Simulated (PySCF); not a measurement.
## Dipole moment and polarisability of `FC1=C(Cl)C1`

Compound: C₃H₂ClF.
Cartesian coordinates in Å at the GFN2-xTB, normal-mode sample at 1000 K level; atoms count from 1:
```
atom  x, y, z in Å
F1    -0.3757    2.1774   -0.1144
C2    -0.0597    0.8840   -0.1405
C3     0.8225   -0.1248    0.3124
Cl4    2.3980   -0.6162   -0.0280
C5    -0.6248   -0.4861   -0.0401
H6    -0.8868   -1.2972   -0.8092
H7    -1.1853   -0.9243    0.7642
```

Level: B3LYP/def2-SVPD (PySCF), static field, nuclei fixed, core orbitals frozen in the response. The polarisability tensor in these axes (au):

```
x   66.01 -6.66  2.76
y   -6.66 53.16 -1.09
z    2.76 -1.09 38.77
```

Task: What are the eigenvalues, a third of the trace, and Δα (Δα² = ½Σ(αi − αj)² over the three pairs)?

Result: Principal values 38.48, 50.33 and 69.13 au; mean 52.65 au = 7.80 Å³ = 8.68 × 10⁻⁴⁰ C²·m²/J; Δα = 26.77 au (51 % of the mean).

Task: What is the dipole moment, and where does it point?

Result: (-0.59, -0.86, -0.18) D, 1.06 D in size, pointing from the negative to the positive side. Measured along this direction, the outermost atoms are F1 at the negative end and H6 at the positive end.

Task: Molar refractivity from α?

Result: Lorentz–Lorenz: R = (4π/3)N_A α = 2.5225 cm³/(mol·Å³) × 7.80 Å³ = 19.7 cm³/mol, in the limit of long wavelengths.

Task: In a dilute gas of rigid molecules at 273 K, how does the orientational term μ²/3kT compare with the electronic polarisability?

Result: In Gaussian units μ²/3kT = 9.89 Å³ against 7.80 Å³, a ratio of 1.27; the Debye molar polarisation (4π/3)N_A(α + μ²/3kT) is 44.6 cm³/mol, leaving out the vibrational part.

Task: What depolarisation ratio follows for Rayleigh scattering of linearly polarised light, taking the static tensor?

Result: ρ = 3Δα²/(45ᾱ² + 4Δα²) = 2149.8/(124734 + 2866.4) = 0.0168.

The geometry is no minimum: it is one classical normal-mode sample at 1000 K about the GFN2-xTB minimum, 0.96 eV above it at that level.

The TDDFT B3LYP/def2-SVPD run behind this (7 atoms in its input) took 8.1 s of wall time on one thread of Intel Xeon Platinum 8375C, with a peak memory of 0.53 GiB. The host was shared with other jobs, which can slow a run.
